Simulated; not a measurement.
One change: `NC=C=O` becomes `NC(F)=C=O`.

PBE0-D4/def2-TZVP geometries, multiplicity 1. Each molecule was computed in one conformer, which needn't be the lowest.

```
                                          property  `NC=C=O`
  size of the dipole moment (B3LYP/def2-TZVPP) / D      0.97
               HOMO–LUMO gap (PBE/def2-TZVPP) / eV      3.33
                LUMO energy (PBE0/def2-TZVPP) / eV     -1.09
size of the dipole moment (ωB97M-V/def2-TZVPP) / D      0.89
               LUMO energy (B3LYP/def2-TZVPP) / eV     -1.37
              HOMO–LUMO gap (PBE0/def2-TZVPP) / eV      5.70
```

Give the same properties after the change, and the shifts. (Best estimate.)

Computed: 
```
                                          property  `NC(F)=C=O`  shift
  size of the dipole moment (B3LYP/def2-TZVPP) / D         2.43   1.46
               HOMO–LUMO gap (PBE/def2-TZVPP) / eV         2.64  -0.69
                LUMO energy (PBE0/def2-TZVPP) / eV        -1.47  -0.38
size of the dipole moment (ωB97M-V/def2-TZVPP) / D         2.35   1.46
               LUMO energy (B3LYP/def2-TZVPP) / eV        -1.75  -0.38
              HOMO–LUMO gap (PBE0/def2-TZVPP) / eV         5.11  -0.59
```

With PBE0 the HOMO rises by 0.21 eV and the LUMO falls by 0.38 eV, so the gap narrows by about 0.59 eV. PBE moves the HOMO by 0.30 eV and ωB97M-V by 0.21 eV. Dipoles are sizes alone; their direction can turn.

B3LYP here is the variant with VWN-RPA as its local correlation; programs differ in this.

Positive LUMOs are unbound, so they and the gaps depend on the basis.

Wall-clock times of runs on species here (7 atoms): PBE0-D4/def2-TZVPP single point (2 runs), 1.4 to 2.4 s each; B97M-V/def2-TZVPP single point (2 runs), 4.9 to 6.5 s each; wB97M-V/def2-TZVPP single point (2 runs), 5.5 to 9 s each; PBE0-D4/def2-TZVP relaxation (2 runs), 15 to 28 s each; PBE0-D4/def2-TZVP vibrational analysis (2 runs), 47 to 87 s each. They ran on 2 threads of Arm Neoverse V1 or Arm Neoverse V2. The hosts were shared with other jobs. The program was a development build.
